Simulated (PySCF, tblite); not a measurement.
# C3H4: deprotonation, part 3 of 3

tblite 0.8.0 and PySCF 2.14.0. Atoms count from 0. Earlier steps stand in the parts before.

### Step 28. Deprotonation: wB97M-D3(BJ)/ma-def2-TZVP

This step combines the energies above: geometries from PBE0-D3(BJ)/ma-def2-SVP, zero-point and thermal terms from PBE0-D3(BJ)/ma-def2-SVP.

What the job is given:

```
{"job": {"kind": "ac", "geom": {"xc": "PBE0", "basis": "ma-def2-SVP", "d3": "d3bj", "grid": 1}, "hess": 1, "level": {"xc": "wB97M", "basis": "ma-def2-TZVP", "d3": "d3bj", "grid": 3}}, "charge": 0, "multiplicity": 1}
C      1.702594    -0.080398    -0.043976
C      0.497827    -0.022506     0.072674
C     -0.946968     0.046869     0.212572
H      2.770837    -0.131410    -0.147351
H     -1.417650     0.392185    -0.720648
H     -1.367455    -0.940294     0.458341
H     -1.232709     0.745225     1.014041
```

Output (the driver's rows laid out field by field):

```text
deprotonation site by site, wB97M-D3(BJ)/ma-def2-TZVP // PBE0-D3(BJ)/ma-def2-SVP

row 1
  formula                 C3H3
  charge                  -1
  multiplicity            1
  smiles                  [CH-]=C=C
  kept                    yes
  pieces                  1
  point_group             Cs
  atom                    2
  element                 C
  electronic              1625.9
  enthalpy                1592.2
  free_energy             1557.77
  share_gas               0.5868

row 2
  formula                 C3H3
  charge                  -1
  multiplicity            1
  smiles                  [C-]#CC
  kept                    yes
  pieces                  1
  point_group             C3v
  atom                    0
  element                 C
  electronic              1617.76
  enthalpy                1590.69
  free_energy             1558.64
  share_gas               0.4132
```

Wall time 15 s (1 thread of Intel Xeon Platinum 8375C at 2.90GHz, shared host).

Energy needed to remove a proton (kJ/mol, gas phase, 298 K for the thermal columns):

| site | product | electronic | enthalpy | free energy |
| --- | --- | --- | --- | --- |
| C2 | [CH-]=C=C | 1625.9 | 1592.2 | 1557.8 |
| C0 | [C-]#CC | 1617.8 | 1590.7 | 1558.6 |

### Step 29. Single point (C₃H₄): wB97X-D3(BJ)/def2-SVPD

Geometry: PBE0-D3(BJ)/ma-def2-SVP.

What the job is given:

```
{"job": {"kind": "sp", "xc": "wB97X", "basis": "def2-SVPD", "d3": "d3bj", "grid": 1, "scf": {"guess": "huckel"}}, "charge": 0, "multiplicity": 1}
C      1.702594    -0.080398    -0.043976
C      0.497827    -0.022506     0.072674
C     -0.946968     0.046869     0.212572
H      2.770837    -0.131410    -0.147351
H     -1.417650     0.392185    -0.720648
H     -1.367455    -0.940294     0.458341
H     -1.232709     0.745225     1.014041
```

The program printed:

```text
final grid: 25432 points
cycle   1  E = -116.2047102790  dE = -1.034e+00  |g| = 1.313e+00  |ddm| = 6.696e+00
cycle   2  E = -116.2873199948  dE = -8.261e-02  |g| = 1.125e+00  |ddm| = 4.038e+00
cycle   3  E = -116.6126108246  dE = -3.253e-01  |g| = 2.586e-01  |ddm| = 1.508e+00
cycle   4  E = -116.6285652243  dE = -1.595e-02  |g| = 4.210e-02  |ddm| = 5.985e-01
cycle   5  E = -116.6290101227  dE = -4.449e-04  |g| = 6.058e-03  |ddm| = 1.301e-01
cycle   6  E = -116.6290222882  dE = -1.217e-05  |g| = 2.189e-03  |ddm| = 2.861e-02
cycle   7  E = -116.6290237250  dE = -1.437e-06  |g| = 2.076e-04  |ddm| = 1.067e-02
cycle   8  E = -116.6290237558  dE = -3.077e-08  |g| = 3.540e-05  |ddm| = 1.829e-03
cycle   9  E = -116.6290237565  dE = -7.309e-10  |g| = 4.951e-06  |ddm| = 4.043e-04
converged SCF energy = -116.6290237565
```

Wall time 1.2 s (1 thread of Intel Xeon Platinum 8375C at 2.90GHz, shared host).

### Step 30. Single point (C₃H₃−, [CH-]=C=C, multiplicity 1): wB97X-D3(BJ)/def2-SVPD

Geometry: PBE0-D3(BJ)/ma-def2-SVP.

What the job is given:

```
{"job": {"kind": "sp", "xc": "wB97X", "basis": "def2-SVPD", "d3": "d3bj", "grid": 1, "scf": {"guess": "huckel"}}, "charge": -1, "multiplicity": 1}
C      1.852981    -0.198674     0.325695
C      0.573921    -0.106775     0.321953
C     -0.776404    -0.045116     0.437953
H      2.460991     0.021046    -0.562462
H     -1.411915    -0.916472     0.235884
H     -1.285256     0.870700     0.764092
```

The program printed:

```text
final grid: 22960 points
cycle   1  E = -115.6779780806  dE = -6.807e-01  |g| = 1.086e+00  |ddm| = 3.720e+00
cycle   2  E = -115.6727139777  dE =  5.264e-03  |g| = 1.075e+00  |ddm| = 3.483e+00
cycle   3  E = -115.9933348256  dE = -3.206e-01  |g| = 1.351e-01  |ddm| = 2.231e+00
cycle   4  E = -115.9982995550  dE = -4.965e-03  |g| = 5.358e-02  |ddm| = 2.519e-01
cycle   5  E = -115.9993506291  dE = -1.051e-03  |g| = 9.288e-03  |ddm| = 1.864e-01
cycle   6  E = -115.9994400156  dE = -8.939e-05  |g| = 5.751e-03  |ddm| = 6.563e-02
cycle   7  E = -115.9994665517  dE = -2.654e-05  |g| = 1.579e-03  |ddm| = 4.070e-02
cycle   8  E = -115.9994716833  dE = -5.132e-06  |g| = 4.781e-04  |ddm| = 2.414e-02
cycle   9  E = -115.9994719285  dE = -2.452e-07  |g| = 1.104e-04  |ddm| = 4.748e-03
cycle  10  E = -115.9994719434  dE = -1.492e-08  |g| = 2.495e-05  |ddm| = 1.248e-03
cycle  11  E = -115.9994719442  dE = -8.047e-10  |g| = 7.425e-06  |ddm| = 4.179e-04
converged SCF energy = -115.9994719442
```

Run time: 1 s. Hardware: 1 thread of Intel Xeon Platinum 8375C at 2.90GHz, shared host.

### Step 31. Single point (C3H4): wB97X-D3(BJ)/def2-SVPD in acetonitrile

Geometry: PBE0-D3(BJ)/ma-def2-SVP.

What the job is given:

```
{"job": {"kind": "sp", "xc": "wB97X", "basis": "def2-SVPD", "d3": "d3bj", "grid": 1, "solvent": "acetonitrile", "scf": {"guess": "huckel"}}, "charge": 0, "multiplicity": 1}
C      1.702594    -0.080398    -0.043976
C      0.497827    -0.022506     0.072674
C     -0.946968     0.046869     0.212572
H      2.770837    -0.131410    -0.147351
H     -1.417650     0.392185    -0.720648
H     -1.367455    -0.940294     0.458341
H     -1.232709     0.745225     1.014041
```

The program printed:

```text
final grid: 25432 points
cycle   1  E = -116.2651378332  dE = -1.081e+00  |g| = 1.224e+00  |ddm| = 6.734e+00
cycle   2  E = -116.4115633221  dE = -1.464e-01  |g| = 9.118e-01  |ddm| = 4.312e+00
cycle   3  E = -116.6244001097  dE = -2.128e-01  |g| = 1.985e-01  |ddm| = 1.269e+00
cycle   4  E = -116.6336700260  dE = -9.270e-03  |g| = 3.492e-02  |ddm| = 4.594e-01
cycle   5  E = -116.6339936756  dE = -3.236e-04  |g| = 6.055e-03  |ddm| = 9.175e-02
cycle   6  E = -116.6340070143  dE = -1.334e-05  |g| = 2.002e-03  |ddm| = 1.891e-02
cycle   7  E = -116.6340086205  dE = -1.606e-06  |g| = 2.666e-04  |ddm| = 9.183e-03
cycle   8  E = -116.6340086791  dE = -5.860e-08  |g| = 4.518e-05  |ddm| = 2.443e-03
cycle   9  E = -116.6340086803  dE = -1.236e-09  |g| = 7.865e-06  |ddm| = 4.875e-04
converged SCF energy = -116.6340086803
```

Wall time 1.3 s (1 thread of Intel Xeon Platinum 8375C at 2.90GHz, shared host).

### Step 32. Single point (C3H3−, [CH-]=C=C, multiplicity 1): wB97X-D3(BJ)/def2-SVPD in acetonitrile

Geometry: PBE0-D3(BJ)/ma-def2-SVP.

What the job is given:

```
{"job": {"kind": "sp", "xc": "wB97X", "basis": "def2-SVPD", "d3": "d3bj", "grid": 1, "solvent": "acetonitrile", "scf": {"guess": "huckel"}}, "charge": -1, "multiplicity": 1}
C      1.852981    -0.198674     0.325695
C      0.573921    -0.106775     0.321953
C     -0.776404    -0.045116     0.437953
H      2.460991     0.021046    -0.562462
H     -1.411915    -0.916472     0.235884
H     -1.285256     0.870700     0.764092
```

The program printed:

```text
final grid: 22960 points
cycle   1  E = -115.8321309728  dE = -7.415e-01  |g| = 9.787e-01  |ddm| = 3.849e+00
cycle   2  E = -115.9027825958  dE = -7.065e-02  |g| = 8.422e-01  |ddm| = 3.186e+00
cycle   3  E = -116.0945020565  dE = -1.917e-01  |g| = 1.107e-01  |ddm| = 1.687e+00
cycle   4  E = -116.0982286567  dE = -3.727e-03  |g| = 4.112e-02  |ddm| = 1.755e-01
cycle   5  E = -116.0990615619  dE = -8.329e-04  |g| = 8.945e-03  |ddm| = 1.760e-01
cycle   6  E = -116.0992006522  dE = -1.391e-04  |g| = 5.279e-03  |ddm| = 9.069e-02
cycle   7  E = -116.0992271313  dE = -2.648e-05  |g| = 1.620e-03  |ddm| = 4.116e-02
cycle   8  E = -116.0992330669  dE = -5.936e-06  |g| = 4.718e-04  |ddm| = 2.583e-02
cycle   9  E = -116.0992333738  dE = -3.069e-07  |g| = 8.581e-05  |ddm| = 5.556e-03
cycle  10  E = -116.0992333844  dE = -1.065e-08  |g| = 1.522e-05  |ddm| = 1.003e-03
cycle  11  E = -116.0992333847  dE = -2.954e-10  |g| = 4.938e-06  |ddm| = 1.324e-04
converged SCF energy = -116.0992333847
```

Wall time 1.2 s (1 thread of Intel Xeon Platinum 8375C at 2.90GHz, shared host).

### Step 33. Single point (C3H3−, [C-]#CC, multiplicity 1): wB97X-D3(BJ)/def2-SVPD

Geometry: PBE0-D3(BJ)/ma-def2-SVP.

What the job is given:

```
{"job": {"kind": "sp", "xc": "wB97X", "basis": "def2-SVPD", "d3": "d3bj", "grid": 1, "scf": {"guess": "huckel"}}, "charge": -1, "multiplicity": 1}
C      1.536896    -0.965256     0.273273
C      0.418939    -0.411276     0.209076
C     -0.891325     0.238280     0.133733
H     -1.093854     0.678902    -0.863188
H     -1.727811    -0.460739     0.335609
H     -1.001112     1.066246     0.862732
```

The program printed:

```text
final grid: 22960 points
cycle   1  E = -115.2495689922  dE = -4.435e-01  |g| = 1.746e+00  |ddm| = 4.473e+00
cycle   2  E = -114.8494785326  dE =  4.001e-01  |g| = 2.048e+00  |ddm| = 5.596e+00
cycle   3  E = -115.9859086342  dE = -1.136e+00  |g| = 2.413e-01  |ddm| = 4.344e+00
cycle   4  E = -116.0016372240  dE = -1.573e-02  |g| = 8.928e-02  |ddm| = 6.229e-01
cycle   5  E = -116.0040288118  dE = -2.392e-03  |g| = 1.084e-02  |ddm| = 2.340e-01
cycle   6  E = -116.0040986621  dE = -6.985e-05  |g| = 4.367e-03  |ddm| = 7.193e-02
cycle   7  E = -116.0041075407  dE = -8.879e-06  |g| = 1.045e-03  |ddm| = 2.138e-02
cycle   8  E = -116.0041081471  dE = -6.063e-07  |g| = 1.786e-04  |ddm| = 8.771e-03
cycle   9  E = -116.0041081742  dE = -2.716e-08  |g| = 2.744e-05  |ddm| = 2.499e-03
cycle  10  E = -116.0041081753  dE = -1.095e-09  |g| = 6.620e-06  |ddm| = 8.216e-04
converged SCF energy = -116.0041081753
```

Wall time 1.1 s (1 thread of Intel Xeon Platinum 8375C at 2.90GHz, shared host).

### Step 34. Single point (C3H3−, [C-]#CC, multiplicity 1): wB97X-D3(BJ)/def2-SVPD in acetonitrile

Geometry: PBE0-D3(BJ)/ma-def2-SVP.

What the job is given:

```
{"job": {"kind": "sp", "xc": "wB97X", "basis": "def2-SVPD", "d3": "d3bj", "grid": 1, "solvent": "acetonitrile", "scf": {"guess": "huckel"}}, "charge": -1, "multiplicity": 1}
C      1.536896    -0.965256     0.273273
C      0.418939    -0.411276     0.209076
C     -0.891325     0.238280     0.133733
H     -1.093854     0.678902    -0.863188
H     -1.727811    -0.460739     0.335609
H     -1.001112     1.066246     0.862732
```

The program printed:

```text
final grid: 22960 points
cycle   1  E = -115.5386727300  dE = -6.081e-01  |g| = 1.527e+00  |ddm| = 4.388e+00
cycle   2  E = -115.4727700689  dE =  6.590e-02  |g| = 1.557e+00  |ddm| = 3.980e+00
cycle   3  E = -116.1067812812  dE = -6.340e-01  |g| = 1.860e-01  |ddm| = 2.056e+00
cycle   4  E = -116.1165284802  dE = -9.747e-03  |g| = 6.056e-02  |ddm| = 4.210e-01
cycle   5  E = -116.1176685699  dE = -1.140e-03  |g| = 8.192e-03  |ddm| = 1.911e-01
cycle   6  E = -116.1177164667  dE = -4.790e-05  |g| = 4.058e-03  |ddm| = 5.476e-02
cycle   7  E = -116.1177245394  dE = -8.073e-06  |g| = 7.481e-04  |ddm| = 1.933e-02
cycle   8  E = -116.1177251323  dE = -5.929e-07  |g| = 2.106e-04  |ddm| = 6.657e-03
cycle   9  E = -116.1177251794  dE = -4.715e-08  |g| = 4.893e-05  |ddm| = 1.698e-03
cycle  10  E = -116.1177251815  dE = -2.048e-09  |g| = 8.016e-06  |ddm| = 4.386e-04
converged SCF energy = -116.1177251815
```

It took 1.2 s on 1 thread of Intel Xeon Platinum 8375C at 2.90GHz, shared host.

### Step 35. Deprotonation: wB97X-D3(BJ)/def2-SVPD

This step combines the energies above: geometries from PBE0-D3(BJ)/ma-def2-SVP, zero-point and thermal terms from PBE0-D3(BJ)/ma-def2-SVP.

What the job is given:

```
{"job": {"kind": "ac", "geom": {"xc": "PBE0", "basis": "ma-def2-SVP", "d3": "d3bj", "grid": 1}, "hess": 1, "level": {"xc": "wB97X", "basis": "def2-SVPD", "d3": "d3bj", "grid": 1, "scf": {"guess": "huckel"}, "solvents": ["acetonitrile"]}}, "charge": 0, "multiplicity": 1}
C      1.702594    -0.080398    -0.043976
C      0.497827    -0.022506     0.072674
C     -0.946968     0.046869     0.212572
H      2.770837    -0.131410    -0.147351
H     -1.417650     0.392185    -0.720648
H     -1.367455    -0.940294     0.458341
H     -1.232709     0.745225     1.014041
```

Output (the driver's rows laid out field by field):

```text
deprotonation site by site, wB97X-D3(BJ)/def2-SVPD // PBE0-D3(BJ)/ma-def2-SVP

row 1
  formula                 C3H3
  charge                  -1
  multiplicity            1
  smiles                  [CH-]=C=C
  kept                    yes
  pieces                  1
  point_group             Cs
  atom                    2
  element                 C
  electronic              1652.89
  enthalpy                1619.19
  free_energy             1584.76
  solution                acetonitrile 1335.92
  share_gas               0.2178
  share_solution          acetonitrile 1.183e-07

row 2
  formula                 C3H3
  charge                  -1
  multiplicity            1
  smiles                  [C-]#CC
  kept                    yes
  pieces                  1
  point_group             C3v
  atom                    0
  element                 C
  electronic              1640.72
  enthalpy                1613.64
  free_energy             1581.59
  solution                acetonitrile 1296.38
  share_gas               0.7822
  share_solution          acetonitrile 1.0
```

Run time: 7.5 s. Hardware: 1 thread of Intel Xeon Platinum 8375C at 2.90GHz, shared host.

Energy needed to remove a proton (kJ/mol, gas phase, 298 K for the thermal columns):

| site | product | electronic | enthalpy | free energy |
| --- | --- | --- | --- | --- |
| C2 | [CH-]=C=C | 1652.9 | 1619.2 | 1584.8 |
| C0 | [C-]#CC | 1640.7 | 1613.6 | 1581.6 |

Free energies in a continuum (kJ/mol, same sign; the bare proton is left unsolvated, so these are no solution acidities or basicities): acetonitrile: C2 1335.9, C0 1296.4.

### Step 36. Outcome

This closing draws on all 3 parts.

| quantity | value |
| --- | --- |
| strongest single infrared mode (GFN2-xTB) | 3004 cm⁻¹, 25 km/mol |
| zero-point energy (GFN2-xTB) | 34.3 kcal/mol |
| point group | C3v |
| rotational constants (main isotopes) | 158.29, 8.54, 8.54 GHz |
| ΔH of deprotonation, C2 (wB97X-D3(BJ)/ma-def2-TZVP) | 1613.8 kJ/mol |
| ΔH of deprotonation, C0 (wB97X-D3(BJ)/ma-def2-TZVP) | 1609.8 kJ/mol |
| ΔH of deprotonation, C2 (wB97M-D3(BJ)/ma-def2-TZVP) | 1592.2 kJ/mol |
| ΔH of deprotonation, C0 (wB97M-D3(BJ)/ma-def2-TZVP) | 1590.7 kJ/mol |
| ΔH of deprotonation, C2 (wB97X-D3(BJ)/def2-SVPD) | 1619.2 kJ/mol |
| ΔH of deprotonation, C0 (wB97X-D3(BJ)/def2-SVPD) | 1613.6 kJ/mol |

In words: All 15 modes are real, so the xTB geometry is a minimum. Unscaled tight-binding wavenumbers are off by several per cent, some by more. Its intensities can rank the bands wrongly. Over 2 steps the energy fell by 0.039 eV; of the close pairs, C0–H3 changed most, 1.049 to 1.074 Å (PBE0/ma-def2-SVP). At wB97X-D3(BJ)/ma-def2-TZVP the ΔH of deprotonation runs from 1609.8 kJ/mol (C0) to 1613.8 kJ/mol (C2). At wB97M-D3(BJ)/ma-def2-TZVP the ΔH of deprotonation runs from 1590.7 kJ/mol (C0) to 1592.2 kJ/mol (C2). At wB97X-D3(BJ)/def2-SVPD the ΔH of deprotonation runs from 1613.6 kJ/mol (C0) to 1619.2 kJ/mol (C2).
